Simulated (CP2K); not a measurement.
# Si2H6O (disiloxane) at PBE/TZV2P-MOLOPT-PBE-GTH (core potential), part 2 of 2

CP2K 2026.2. The steps go on from the part before.

### 3 The distorted shape

calc.inp reads:

```
&FORCE_EVAL
  METHOD QS
  &DFT
    BASIS_SET_FILE_NAME BASIS_MOLOPT_UZH
    POTENTIAL_FILE_NAME POTENTIAL_UZH
    CHARGE 0
    MULTIPLICITY 1
    &QS
      METHOD GPW
      EPS_DEFAULT 1.0E-10
    &END QS
    &MGRID
      CUTOFF 400
      REL_CUTOFF 50
      NGRIDS 4
    &END MGRID
    &POISSON
      PERIODIC NONE
      POISSON_SOLVER MULTIPOLE
    &END POISSON
    &SCF
      SCF_GUESS ATOMIC
      EPS_SCF 1.0E-06
      MAX_SCF 150
      ADDED_MOS 5
      &DIAGONALIZATION
        ALGORITHM STANDARD
      &END DIAGONALIZATION
      &MIXING
        METHOD DIRECT_P_MIXING
        ALPHA 0.4
      &END MIXING
    &END SCF
    &XC
      &XC_FUNCTIONAL PBE
      &END XC_FUNCTIONAL
    &END XC
    &PRINT
      &MOMENTS
        PERIODIC F
        REFERENCE COM
        MAX_MOMENT 1
      &END MOMENTS
      &MO ON
        ENERGIES T
        OCCUPATION_NUMBERS T
        NDIGITS 6
        &EACH
          QS_SCF 0
        &END EACH
        ADD_LAST NUMERIC
      &END MO
      &HIRSHFELD OFF
      &END HIRSHFELD
    &END PRINT
  &END DFT
  &SUBSYS
    &CELL
      ABC [angstrom] 11.2 11.4 11.3
      PERIODIC NONE
    &END CELL
    &COORD
      SCALED T
      Si   0.40946647   0.61326346   0.40226336
      O    0.52609246   0.51625320   0.47087027
      Si   0.55734424   0.41714794   0.57061628
      H    0.31330754   0.54080031   0.34862265
      H    0.46747094   0.68517224   0.30928106
      H    0.35626290   0.69134241   0.49348903
      H    0.68669246   0.39045320   0.56338265
      H    0.48726567   0.30865759   0.54822956
      H    0.52812281   0.46196724   0.69071894
    &END COORD
    &KIND Si
      BASIS_SET TZV2P-MOLOPT-PBE-GTH-q4
      POTENTIAL GTH-PBE-q4
    &END KIND
    &KIND O
      BASIS_SET TZV2P-MOLOPT-PBE-GTH-q6
      POTENTIAL GTH-PBE-q6
    &END KIND
    &KIND H
      BASIS_SET TZV2P-MOLOPT-PBE-GTH-q1
      POTENTIAL GTH-PBE-q1
    &END KIND
  &END SUBSYS
&END FORCE_EVAL

&GLOBAL
  PROJECT_NAME calc
  RUN_TYPE ENERGY
  PRINT_LEVEL MEDIUM
&END GLOBAL
```

On the command line:

```console
OMP_NUM_THREADS=1 cp2k.psmp -i calc.inp -o calc.out
```

Standard output:

```text
CP2K| version string:                                       CP2K version 2026.2
 CP2K| Input file name                                                  calc.inp

 GLOBAL| Basis set file name                                    BASIS_MOLOPT_UZH
 GLOBAL| Potential file name                                       POTENTIAL_UZH
 GLOBAL| Coordinate file name                                      __STD_INPUT__
 GLOBAL| Method name                                                        CP2K
 GLOBAL| Project name                                                       calc
 GLOBAL| Run type                                                         ENERGY
 GLOBAL| FFT library                                                       FFTW3
 GLOBAL| Diagonalization library                                       ScaLAPACK
 GLOBAL| Global print level                                               MEDIUM
 GLOBAL| Total number of message passing processes                             1
 GLOBAL| Number of threads for this process                                    1
 GLOBAL| CPU model name                                                  UNKNOWN

 CELL| Volume [angstrom^3]:                                          1442.784000
 CELL| Vector a [angstrom]:      11.200     0.000     0.000   |a| =    11.200000
 CELL| Vector b [angstrom]:       0.000    11.400     0.000   |b| =    11.400000
 CELL| Vector c [angstrom]:       0.000     0.000    11.300   |c| =    11.300000
 CELL| Angle (b,c), alpha [degree]:                                    90.000000
 CELL| Angle (a,c), beta  [degree]:                                    90.000000
 CELL| Angle (a,b), gamma [degree]:                                    90.000000
 CELL| Numerically orthorhombic:                                             YES
 CELL| Periodicity                                                          NONE

 GENERATE|  Preliminary Number of Bonds generated:                             0
 GENERATE|  Achieved consistency in connectivity generation.

 PW_GRID| Information for grid number                                          1
 PW_GRID| Cutoff [a.u.]                                                     24.5
 PW_GRID| spherical cutoff:                                                   NO
 PW_GRID|   Bounds   1              0      49                Points:          50
 PW_GRID|   Bounds   2              0      49                Points:          50
 PW_GRID|   Bounds   3              0      49                Points:          50
 PW_GRID| Volume element (a.u.^3)  0.7789E-01     Volume (a.u.^3)      9736.3892
 PW_GRID| Grid span                                                    HALFSPACE

 DFT| Spin restricted Kohn-Sham (RKS) calculation                            RKS
 DFT| Multiplicity                                                             1
 DFT| Number of spin states                                                    1
 DFT| Charge                                                                   0
 DFT| Self-interaction correction (SIC)                                       NO
 DFT| Cutoffs: density                                              1.000000E-10
 DFT|          gradient                                             1.000000E-10
 DFT|          tau                                                  1.000000E-10
 DFT|          cutoff_smoothing_range                               0.000000E+00
 DFT| XC density smoothing                                                  NONE
 DFT| XC derivatives                                                          PW

 FUNCTIONAL| PBE:

 QS| Method:                                                                 GPW
 QS| Density plane wave grid type                        NON-SPHERICAL FULLSPACE
 QS| Number of grid levels:                                                    4
 QS| Density cutoff [a.u.]:                                                200.0
 QS| Multi grid cutoff [a.u.]: 1) grid level                               200.0
 QS|                           2) grid level                                66.7
 QS|                           3) grid level                                22.2
 QS|                           4) grid level                                 7.4
 QS| Grid level progression factor:                                          3.0
 QS| Relative density cutoff [a.u.]:                                        25.0
 QS| Interaction thresholds: eps_pgf_orb:                                1.0E-05
 QS|                         eps_filter_matrix:                          0.0E+00
 QS|                         eps_core_charge:                            1.0E-12
 QS|                         eps_rho_gspace:                             1.0E-10
 QS|                         eps_rho_rspace:                             1.0E-10
 QS|                         eps_gvg_rspace:                             1.0E-05
 QS|                         eps_ppl:                                    1.0E-02
 QS|                         eps_ppnl:                                   1.0E-07

 ATOMIC KIND INFORMATION

  1. Atomic kind: Si                                    Number of atoms:       2

     Orbital Basis Set                                   TZV2P-MOLOPT-PBE-GTH-q4

       Number of orbital shell sets:                                           1
       Number of orbital shells:                                               9
       Number of primitive Cartesian functions:                                4
[... 126 lines left out ...]
 SCF WAVEFUNCTION OPTIMIZATION

  Step     Update method      Time    Convergence         Total energy    Change
  ------------------------------------------------------------------------------
  Decoupling Energy:                                               0.0000069027
     1 P_Mix/Diag. 0.40E+00    1.9     0.72169203       -26.8821270831 -2.69E+01
  Decoupling Energy:                                               0.0000351577
     2 P_Mix/Diag. 0.40E+00    2.1     0.42211016       -27.1180308975 -2.36E-01
  Decoupling Energy:                                               0.0000493330
     3 P_Mix/Diag. 0.40E+00    2.1     0.25378624       -27.2542095124 -1.36E-01
  Decoupling Energy:                                               0.0000674312
     4 P_Mix/Diag. 0.40E+00    2.1     0.15112059       -27.3344986429 -8.03E-02
  Decoupling Energy:                                               0.0000731653
     5 P_Mix/Diag. 0.40E+00    2.1     0.09010743       -27.3823420299 -4.78E-02
  Decoupling Energy:                                               0.0000787102
     6 DIIS/Diag.  0.77E-02    2.1     0.05360341       -27.4109863926 -2.86E-02
  Decoupling Energy:                                               0.0000840811
     7 DIIS/Diag.  0.95E-03    2.1     0.00107711       -27.4539464210 -4.30E-02
  Decoupling Energy:                                               0.0000840374
     8 DIIS/Diag.  0.19E-03    2.1     0.00062223       -27.4539473870 -9.66E-07
  Decoupling Energy:                                               0.0000840777
     9 DIIS/Diag.  0.20E-03    2.0     0.00036709       -27.4539473687  1.84E-08
  Decoupling Energy:                                               0.0000840438
    10 DIIS/Diag.  0.40E-04    2.1     0.00002454       -27.4539474307 -6.20E-08
  Decoupling Energy:                                               0.0000840436
    11 DIIS/Diag.  0.42E-04    2.1     0.00001083       -27.4539474312 -4.66E-10
  Decoupling Energy:                                               0.0000840517
    12 DIIS/Diag.  0.88E-05    2.1     0.00000450       -27.4539474315 -3.85E-10
  Decoupling Energy:                                               0.0000840480
    13 DIIS/Diag.  0.13E-05    2.1     0.00000083       -27.4539474316 -4.41E-11

  *** SCF run converged in    13 steps ***

  Electronic density on regular grids:        -20.0000000006       -0.0000000006
  Core density on regular grids:               19.9999999979       -0.0000000021
  Total charge density on r-space grids:       -0.0000000026
  Total charge density g-space grids:          -0.0000000026

  Overlap energy of the core charge distribution:               0.00000006199710
  Self energy of the core charge distribution:                -70.49628098791032
  Core Hamiltonian energy:                                     19.12514044822276
  Hartree energy:                                              31.93585313689666
  Exchange-correlation energy:                                 -8.01866009078698

  Total energy:                                               -27.45394743158078

 MO| EIGENVALUES AND OCCUPATION NUMBERS
 MO|
 MO|  Index      Eigenvalue [a.u.]        Eigenvalue [eV]             Occupation
 MO|      1              -0.873257             -23.762539               2.000000
 MO|      2              -0.522132             -14.207941               2.000000
 MO|      3              -0.462638             -12.589032               2.000000
[... 11 lines of this table left out ...]
 MO|     15               0.022126               0.602077               0.000000
 MO| Sum:                                                              20.000000
 MO| E(Fermi):           -0.254670 a.u.         -6.929915 eV
 MO| Band gap:            0.193009 a.u.          5.252053 eV

 !-----------------------------------------------------------------------------!
                     Mulliken Population Analysis

 #  Atom  Element  Kind  Atomic population                           Net charge
       1     Si       1          3.359589                              0.640411
       2     O        2          6.672283                             -0.672283
       3     Si       1          3.461939                              0.538061
[... 5 lines of this table left out ...]
       9     H        3          1.099420                             -0.099420
 # Total charge                             20.000000                 -0.000000

 !-----------------------------------------------------------------------------!

 ELECTRIC/MAGNETIC MOMENTS
  Reference Point [Bohr]             10.39932390     11.10006456     10.32903782
  Charges
    Electronic=    -20.00000000    Core=    20.00000000    Total=    -0.00000000
  Dipoles are based on the traditional operator.
  Dipole moment [Debye]
    X= -0.1111411E+01 Y=  0.8718425E+00 Z= -0.5810599E+00  Total=      1.5274080

 ENERGY| Total FORCE_EVAL ( QS ) energy [hartree]            -27.453947431580779

 MEMORY| Estimated peak process memory [MiB]                                1017

 -------------------------------------------------------------------------------
 ----                             MULTIGRID INFO                            ----
 -------------------------------------------------------------------------------
 count for grid        1:          21129          cutoff [a.u.]          200.00
 count for grid        2:          15001          cutoff [a.u.]           66.67
 count for grid        3:          10709          cutoff [a.u.]           22.22
 count for grid        4:           3773          cutoff [a.u.]            7.41
 total gridlevel count  :          50612

 -------------------------------------------------------------------------------
 -                                                                             -
 -                                T I M I N G                                  -
 -                                                                             -
 -------------------------------------------------------------------------------
 SUBROUTINE                       CALLS  ASD         SELF TIME        TOTAL TIME
                                MAXIMUM       AVERAGE  MAXIMUM  AVERAGE  MAXIMUM
 CP2K                                 1  1.0    0.132    0.132   28.763   28.763
 qs_energies                          1  2.0    0.000    0.000   28.108   28.108
 scf_env_do_scf                       1  3.0    0.000    0.000   27.534   27.534
 scf_env_do_scf_inner_loop           13  4.0    0.001    0.001   27.534   27.534
 qs_ks_update_qs_env                 13  5.0    0.000    0.000   23.666   23.666
 rebuild_ks_matrix                   13  6.0    0.000    0.000   23.665   23.665
 qs_ks_build_kohn_sham_matrix        13  7.0    0.002    0.002   23.664   23.664
 qs_vxc_create                       13  8.0    0.000    0.000   18.886   18.886
 xc_vxc_pw_create                    13  9.0    0.159    0.159   18.886   18.886
 fft_wrap_pw1pw2                    227 10.3    0.004    0.004   16.023   16.023
 fft_wrap_pw1pw2_200                146 11.7    1.646    1.646   15.583   15.583
 xc_rho_set_and_dset_create          13 10.0    0.120    0.120   12.126   12.126
 xc_pw_derive                        78 11.0    0.001    0.001    8.952    8.952
 fft3d_s                            228 12.2    8.670    8.670    8.677    8.677
 xc_functional_eval                  13 11.0    0.000    0.000    8.278    8.278
 -------------------------------------------------------------------------------

 -------------------------------------------------------------------------------
```

Run time: 29 s. Hardware: 1 thread of Arm Neoverse V1, shared host; peak memory 1 GiB.

### 4 Summary of results

The summary covers parts 1 to 2.

Level: PBE/TZV2P-MOLOPT-PBE-GTH (core potential).

| quantity | value |
| --- | --- |
| first shape: total energy | -27.47504 Eh |
| first shape: dipole moment | 0.26 D |
| first shape: HOMO energy | -7.33 eV |
| first shape: LUMO energy | -1.16 eV |
| first shape: HOMO–LUMO gap | 6.16 eV |
| distorted shape: total energy | -27.45395 Eh |
| distorted shape: dipole moment | 1.53 D |
| distorted shape: HOMO energy | -6.93 eV |
| distorted shape: LUMO energy | -1.68 eV |
| distorted shape: HOMO–LUMO gap | 5.25 eV |
| energy change with the Si1–O2 bond stretched from 1.634 to 1.879 Å | 0.574 eV |

With the Si1–O2 bond stretched from 1.634 to 1.879 Å the energy rises by 0.57 eV (13.2 kcal/mol). The first shape isn't relaxed at this level, so the change isn't measured from a minimum.
